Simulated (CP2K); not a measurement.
# C3H8N+ (SMILES C=[N+](C)C): GFN1-xTB

What is the vertical electron affinity of C3H8N+ at GFN1-xTB? 

The calculation is run with CP2K 2026.2.

2 further runs of the same task are left out: 1 that didn't finish, 1 set aside as unsound or not needed.

### 1 The system as given

C3H8N+: 12 atoms, total charge +1, spin state singlet. SMILES: `C=[N+](C)C`. The shape is that of a GFN2-xTB optimisation.

Bond lengths: C1–N2 1.268 Å, N2–C3 1.442 Å, N2–C4 1.442 Å, C1–H5 1.081 Å, C1–H6 1.081 Å, C3–H7 1.091 Å, C3–H8 1.086 Å, C3–H9 1.092 Å, C4–H10 1.091 Å, C4–H11 1.091 Å, C4–H12 1.086 Å. Some angles: C1–N2–C3 120.9°, C1–N2–C4 120.9°, C3–N2–C4 118.1°, N2–C1–H5 120.9°, N2–C1–H6 120.9°, N2–C3–H7 110.4°, N2–C3–H8 111.2°, N2–C3–H9 110.5°, N2–C4–H10 110.5°, N2–C4–H11 110.5°.

### 2 Energy and forces at GFN1-xTB

molecule.xyz

```xyz
12

C     -0.778370     1.209390    -0.165950
N     -0.095830     0.150750    -0.020470
C     -0.043550    -0.528440     1.250950
C      0.647940    -0.409170    -1.122150
H     -0.817890     1.718650    -1.119190
H     -1.336120     1.628740     0.660300
H     -1.042320    -0.845270     1.555190
H      0.595230    -1.405560     1.202220
H      0.339940     0.138090     2.025770
H      1.373940     0.312870    -1.500210
H     -0.021830    -0.662400    -1.945810
H      1.178860    -1.307660    -0.820650
```

molecule.inp

```
&FORCE_EVAL
  METHOD QUICKSTEP
  &DFT
    CHARGE 1
    MULTIPLICITY 1
    &QS
      METHOD XTB
      EPS_DEFAULT 1.0E-10
      &XTB
        GFN_TYPE 1
        CHECK_ATOMIC_CHARGES F
      &END
    &END
    &POISSON
      PERIODIC NONE
      POISSON_SOLVER ANALYTIC
    &END
    ! SCF settings
    &SCF
      SCF_GUESS ATOMIC
      EPS_SCF 1.0E-07
      MAX_SCF 40
      &OT ON
        MINIMIZER DIIS
        PRECONDITIONER FULL_ALL
      &END
      &OUTER_SCF
        EPS_SCF 1.0E-07
        MAX_SCF 8
      &END
    &END
    &PRINT
      &MOMENTS
        PERIODIC F
        REFERENCE COM
        MAX_MOMENT 1
      &END
      &MO_CUBES
        NLUMO 1
        NHOMO -1
        WRITE_CUBE F
      &END
      &HIRSHFELD OFF
      &END
    &END
  &END
  &SUBSYS
    &CELL
      ABC [angstrom] 14.7 15.1 16
      PERIODIC NONE
    &END
    &TOPOLOGY
      COORD_FILE_NAME molecule.xyz
      COORD_FILE_FORMAT XYZ
      &CENTER_COORDINATES
      &END
    &END
  &END
  &PRINT
    &FORCES ON
    &END
  &END
&END
&GLOBAL
  PROJECT molecule
  RUN_TYPE ENERGY_FORCE
  PRINT_LEVEL MEDIUM
&END
```

Run with:

```console
$ OMP_NUM_THREADS=1 cp2k.psmp -i molecule.inp -o molecule.out
```

The program printed:

```text
CP2K| version string:                                       CP2K version 2026.2
[...]
 GLOBAL| Method name                                                        CP2K
[...]
 GLOBAL| Run type                                                   ENERGY_FORCE
[...]
                             - Atoms:                                         12
[...]
                             - Spherical basis functions:                     32
[...]
 Number of electrons:                                                         24
[...]
     1 OT DIIS     0.15E+00    0.0     0.04320260       -13.3266169152 -1.33E+01
[...]
    10 OT DIIS     0.15E+00    0.0     0.00000003       -13.3541189516 -1.28E-11
  *** SCF run converged in    10 steps ***
[...]
 TB_DIPOLE| Moment [Debye]         -0.32603100       0.49619127      -0.07006203
 TB_DIPOLE| Derivative [a.u.]       0.00000000       0.00000000       0.00000000
[...]
 ENERGY| Total FORCE_EVAL ( QS ) energy [hartree]            -13.354118951632151
 FORCES| Atomic forces [hartree/bohr]
 FORCES|   Atom     x               y               z               |f|
 FORCES|      1 -3.90221334E-03  6.27289331E-03 -7.98976324E-04   7.43066770E-03
 FORCES|      2 -1.74452068E-03  2.79875156E-03 -3.77539583E-04   3.31947268E-03
 FORCES|      3 -1.54498383E-04 -6.80702479E-03  1.53407306E-02   1.67838456E-02
 FORCES|      4  8.20365352E-03 -5.49633931E-03 -1.36179450E-02   1.68213585E-02
 FORCES|      5  2.74961421E-04  2.71788972E-04 -1.54955288E-03   1.59705577E-03
 FORCES|      6 -5.91033596E-04  1.39709316E-04  1.45722831E-03   1.57871903E-03
 FORCES|      7 -1.33102502E-03  4.60061557E-04 -2.14225435E-03   2.56369615E-03
 FORCES|      8  1.17731439E-03 -5.31845138E-04 -1.92470448E-03   2.31806293E-03
 FORCES|      9  6.75650237E-04  1.71184047E-03 -1.76714418E-03   2.55141129E-03
 FORCES|     10 -3.16029190E-04  1.59733843E-03  2.00579560E-03   2.58352095E-03
 FORCES|     11 -2.18455933E-03  2.98857025E-04  1.32705087E-03   2.57345663E-03
 FORCES|     12 -1.07700040E-04 -7.16031398E-04  2.04731134E-03   2.17158559E-03
 FORCES| Sum    -2.22532496E-17  4.43980790E-16  1.35742112E-16
[...]
```

Wall time 0.42 s (1 thread of Arm Neoverse V1, shared host).

### 3 Doublet neutral C3H8N, same level

molecule.xyz is that of step 2.

calc.inp

```
&GLOBAL
    PROJECT calc
    RUN_TYPE ENERGY_FORCE
    PRINT_LEVEL MEDIUM
&END GLOBAL

&FORCE_EVAL
    METHOD QUICKSTEP
    &DFT
        MULTIPLICITY 2
        UKS T
        &QS
            METHOD XTB
            EPS_DEFAULT 1.0E-10
            &XTB
                GFN_TYPE 1
                CHECK_ATOMIC_CHARGES F
            &END XTB
        &END QS
        &POISSON
            PERIODIC NONE
            POISSON_SOLVER ANALYTIC
        &END POISSON
        &SCF
            SCF_GUESS ATOMIC
            EPS_SCF 1.0E-07
            MAX_SCF 50
            &OT
                MINIMIZER DIIS
                PRECONDITIONER FULL_ALL
            &END OT
            &OUTER_SCF
                EPS_SCF 1.0E-07
                MAX_SCF 8
            &END OUTER_SCF
        &END SCF
        &PRINT
            &MOMENTS
                PERIODIC F
                REFERENCE COM
                MAX_MOMENT 1
            &END MOMENTS
            &MO_CUBES
                NLUMO 3
                NHOMO -1
                WRITE_CUBE F
            &END MO_CUBES
            &HIRSHFELD OFF
            &END HIRSHFELD
        &END PRINT
    &END DFT
    &SUBSYS
        &CELL
            ABC 14.7 15.1 16
            PERIODIC NONE
        &END CELL
        &TOPOLOGY
            COORD_FILE_NAME molecule.xyz
            COORD_FILE_FORMAT XYZ
            &CENTER_COORDINATES
            &END CENTER_COORDINATES
        &END TOPOLOGY
    &END SUBSYS
    &PRINT
        &FORCES ON
        &END FORCES
    &END PRINT
&END FORCE_EVAL
```

Run with:

```console
$ OMP_NUM_THREADS=1 cp2k.psmp calc.inp > calc.out
```

The program printed:

```text
CP2K| version string:                                       CP2K version 2026.2
[...]
 GLOBAL| Method name                                                        CP2K
[...]
 GLOBAL| Run type                                                   ENERGY_FORCE
[...]
                             - Atoms:                                         12
[...]
                             - Spherical basis functions:                     32
[...]
 Number of electrons:                                                         13
[...]
     1 OT DIIS     0.15E+00    0.0     0.01502868       -13.7206042859 -1.37E+01
[...]
    10 OT DIIS     0.15E+00    0.0     0.00000005       -13.7411835627 -3.06E-10
  *** SCF run converged in    10 steps ***
[...]
 TB_DIPOLE| Moment [Debye]          0.86006124      -1.33566556       0.18361464
 TB_DIPOLE| Derivative [a.u.]       0.00000000       0.00000000       0.00000000
[...]
 ENERGY| Total FORCE_EVAL ( QS ) energy [hartree]            -13.741183562717383
 FORCES| Atomic forces [hartree/bohr]
 FORCES|   Atom     x               y               z               |f|
 FORCES|      1 -8.14539251E-02  1.26212744E-01 -1.73438427E-02   1.51212458E-01
 FORCES|      2  7.86889514E-02 -1.21218145E-01  1.67997951E-02   1.45492346E-01
 FORCES|      3 -9.09175700E-04 -1.70003214E-03  6.20002894E-03   6.49284749E-03
 FORCES|      4  2.59127953E-03 -1.18700895E-03 -5.85939496E-03   6.51584446E-03
 FORCES|      5  5.25849395E-04 -9.96753912E-04  5.20458860E-04   1.24133532E-03
 FORCES|      6  7.47854395E-04 -9.45552895E-04 -2.66986065E-04   1.23476234E-03
 FORCES|      7 -3.86196484E-03 -1.24607470E-03  4.04679395E-04   4.07814174E-03
 FORCES|      8  1.59951991E-03 -1.51299227E-03 -1.02128646E-03   2.42706316E-03
 FORCES|      9  1.75744062E-03  2.57001342E-03  1.76555065E-03   3.57920880E-03
 FORCES|     10  2.49846037E-03  2.74179852E-03 -3.37568864E-04   3.72474376E-03
 FORCES|     11 -2.92861935E-03 -1.08892603E-03 -2.27996975E-03   3.86792364E-03
 FORCES|     12  7.44329374E-04 -1.62907032E-03  1.41853580E-03   2.28476260E-03
 FORCES| Sum    -1.74881810E-16  6.02816408E-17 -1.31405303E-16
[...]
```

It took 0.5 s on 1 thread of Arm Neoverse V1, shared host.

### 4 Summary of results

Level: GFN1-xTB.

```
                                                        quantity         value
                                    singlet C3H8N+: total energy  -13.35412 Eh
                                     singlet C3H8N+: HOMO energy     -18.91 eV
                               singlet C3H8N+: dispersion energy  -8.78 kJ/mol
                        singlet C3H8N+: largest force on an atom    0.865 eV/Å
                             doublet neutral C3H8N: total energy  -13.74118 Eh
doublet neutral C3H8N: dipole moment (from atomic charges alone)        1.60 D
       doublet neutral C3H8N: HOMO energy (highest over α and β)      -6.49 eV
                        doublet neutral C3H8N: dispersion energy  -8.78 kJ/mol
                 doublet neutral C3H8N: largest force on an atom    7.776 eV/Å
             vertical electron affinity (to the doublet neutral)     10.533 eV
```

What this shows: At fixed nuclei the extra electron is bound by 10.53 eV (243 kcal/mol). The largest force (singlet C3H8N+) is 0.86 eV/Å: the shape isn't a stationary point for this species at this level. No empirical shift is applied, and without it xTB methods put this difference several eV too high. The dipole (doublet neutral C3H8N) comes from point charges on the atoms alone, without atomic dipoles, so it is partial.
